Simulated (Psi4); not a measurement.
# [AlH4]− (SMILES [H][Al-]([H])([H])[H]) at DLPNO-CCSD(T)/def2-TZVP (density fitting, density fitting for correlation, pno convergence very_tight, sweep point 4)

Aim: the energy change on altering one bond length of [AlH4]− at DLPNO-CCSD(T)/def2-TZVP (density fitting, density fitting for correlation, pno convergence very_tight, sweep point 4), from 2 runs. 

The calculation is run with Psi4 1.11.

### Step 1. The structure to begin with

[AlH4]−: 5 atoms, total charge -1, spin state singlet. SMILES: `[H][Al-]([H])([H])[H]`. The shape comes from GFN2-xTB, which is rough for such elements, and wasn't checked as a minimum.

Bond lengths: Al1–H2 1.627 Å, Al1–H3 1.628 Å, Al1–H4 1.628 Å, Al1–H5 1.628 Å. Angles: H2–Al1–H3 109.3°, H2–Al1–H4 109.4°, H2–Al1–H5 109.6°, H3–Al1–H4 109.3°, H3–Al1–H5 109.5°, H4–Al1–H5 109.6°.

### Step 2. The energy at DLPNO-CCSD(T)/def2-TZVP (density fitting, density fitting for correlation, pno convergence very_tight, sweep point 4)

input.in

```
memory 1.6 GB

molecule molecule1 {
  -1 1
  Al    -0.00274010    -0.00204090    -0.00001890
  H      0.02430188    -0.03650951     3.07471669
  H      2.89135656     0.02456644    -1.04479178
  H     -1.46247795     2.52112142    -0.98292215
  H     -1.45044039    -2.50713744    -1.04700276
  units bohr
  symmetry c1
}

set globals {
  basis def2-TZVP
  puream true
  scf_type df
  num_frozen_docc 5
  pno_convergence very_tight
}

energy("dlpno-ccsd(t)")
```

On the command line:

```bash
psi4 -i input.in -o input.out -n 1
```

input.out:

```text
[...]
  Running in c1 symmetry.
[...]
  Nuclear repulsion =   18.097726279675012
[...]
  Multiplicity = 1
[...]
  Nalpha       = 9
  Nbeta        = 9
[...]
    Number of basis functions: 61
[...]
   @DF-RHF iter   1:  -244.21867269723975   -6.75894e-01   2.92128e-03 DIIS/ADIIS
[...]
    Orbital Energies [Eh]
    ---------------------
    Doubly Occupied:
       1A    -58.209925     2A     -4.626121     3A     -2.941038
       4A     -2.941037     5A     -2.941029     6A     -0.356472
       7A     -0.196202     8A     -0.195952     9A     -0.195681
[...]
  @DF-RHF Final Energy:  -244.24459843151229
   => Energetics <=
    Nuclear Repulsion Energy =             18.0977262796750118
    One-Electron Energy =                -379.4777345173864660
    Two-Electron Energy =                 117.1354098061991920
    Total Energy =                       -244.2445984315122871
[...]
 Multipole Moments:
 ------------------------------------------------------------------------------------
     Multipole            Electronic (a.u.)      Nuclear  (a.u.)        Total (a.u.)
 ------------------------------------------------------------------------------------
 L = 1.  Multiply by 2.5417464519 to convert [e a0] to [Debye]
 Dipole X            :         -0.0117785            0.0061317           -0.0056468
 Dipole Y            :         -0.0085295            0.0045670           -0.0039625
 Dipole Z            :          0.0004311            0.0000338            0.0004650
 Magnitude           :                                                    0.0069141
[...]
   * WARNING: This answer will likely vary from one obtained by a energy('dlpno-mp2') call
                due to lack of a semi-canonical MP2 prescreening step in DLPNO-MP2, as well
[...]
  @LCCSD(T) iter   3:  -0.002437422714 -7.975e-09  7.713e-09        0
[...]
```

It took 4.2 s on 1 thread of Intel Xeon 6975P-C (Granite Rapids), shared host; peak memory 0.27 GiB.

### Step 3. The distorted shape

alh4.in

```
memory 1600 mb

molecule m {
  -1 1
  Al     0.28680751     0.49899163     0.20938354
  H      0.31384949     0.46452303     3.28411913
  H      3.18090418     0.52559898    -0.83538934
  H     -1.17293033     3.02215395    -0.77351970
  H     -1.45044039    -2.50713744    -1.04700276
  units bohr
  symmetry c1
}

set {
  basis def2-TZVP
  puream true
  scf_type df
  num_frozen_docc 5
  pno_convergence very_tight
}

E = energy('dlpno-ccsd(t)')
```

On the command line:

```bash
psi4 alh4.in alh4.out -n 1
```

alh4.out:

```text
[...]
  Running in c1 symmetry.
[...]
  Nuclear repulsion =   17.338170868356141
[...]
  Multiplicity = 1
[...]
  Nalpha       = 9
  Nbeta        = 9
[...]
    Number of basis functions: 61
[...]
   @DF-RHF iter   1:  -244.20897117255612   -7.30096e-01   2.76103e-03 ADIIS/DIIS
[...]
    Orbital Energies [Eh]
    ---------------------
    Doubly Occupied:
       1A    -58.238898     2A     -4.651473     3A     -2.966602
       4A     -2.966601     5A     -2.966076     6A     -0.354910
       7A     -0.206539     8A     -0.206276     9A     -0.173183
[...]
  @DF-RHF Final Energy:  -244.23276405954667
   => Energetics <=
    Nuclear Repulsion Energy =             17.3381708683561406
    One-Electron Energy =                -377.6807561983542882
    Two-Electron Energy =                 116.1098212704514765
    Total Energy =                       -244.2327640595466676
[...]
 Multipole Moments:
 ------------------------------------------------------------------------------------
     Multipole            Electronic (a.u.)      Nuclear  (a.u.)        Total (a.u.)
 ------------------------------------------------------------------------------------
 L = 1.  Multiply by 2.5417464519 to convert [e a0] to [Debye]
 Dipole X            :          0.3429540           -0.1234555            0.2194985
 Dipole Y            :          0.6049397           -0.2196703            0.3852693
 Dipole Z            :          0.2567643           -0.0936843            0.1630800
 Magnitude           :                                                    0.4724480
[...]
   * WARNING: This answer will likely vary from one obtained by a energy('dlpno-mp2') call
                due to lack of a semi-canonical MP2 prescreening step in DLPNO-MP2, as well
[...]
  @LCCSD(T) iter   2:  -0.002529452061 -9.373e-07  1.261e-07        0
[...]
```

Wall time 4.2 s (1 thread of Intel Xeon 6975P-C (Granite Rapids), shared host); peak memory 0.27 GiB.

### Step 4. Outcome

Level: DLPNO-CCSD(T)/def2-TZVP (density fitting, density fitting for correlation, pno convergence very_tight, sweep point 4), 5 core orbitals frozen.

| quantity | value |
| --- | --- |
| first shape: total energy | -244.39415 Eh |
| first shape: HOMO energy (Hartree–Fock orbitals) | -5.32 eV |
| first shape: LUMO energy (Hartree–Fock orbitals) | 8.45 eV |
| first shape: HOMO–LUMO gap (to an unbound level, set by the basis) | 13.78 eV |
| first shape: correlation energy (5 core orbitals frozen) | -149.5 mEh |
| first shape: (T) correction | -2.44 mEh |
| first shape: T1 diagnostic | 0.011 |
| distorted shape: total energy | -244.38183 Eh |
| distorted shape: HOMO energy (Hartree–Fock orbitals) | -4.71 eV |
| distorted shape: LUMO energy (Hartree–Fock orbitals) | 8.29 eV |
| distorted shape: HOMO–LUMO gap (to an unbound level, set by the basis) | 13.00 eV |
| distorted shape: correlation energy (5 core orbitals frozen) | -149.1 mEh |
| distorted shape: (T) correction | -2.53 mEh |
| distorted shape: T1 diagnostic | 0.013 |
| energy change with the Al1–H5 bond stretched from 1.628 to 1.954 Å | 0.335 eV |

What this shows: With the Al1–H5 bond stretched from 1.628 to 1.954 Å the energy rises by 0.34 eV (7.7 kcal/mol). The first shape isn't relaxed at this level, so the change isn't measured from a minimum. The triples (first shape) make up 1.6 % of the correlation energy. The triples (distorted shape) make up 1.7 % of the correlation energy.
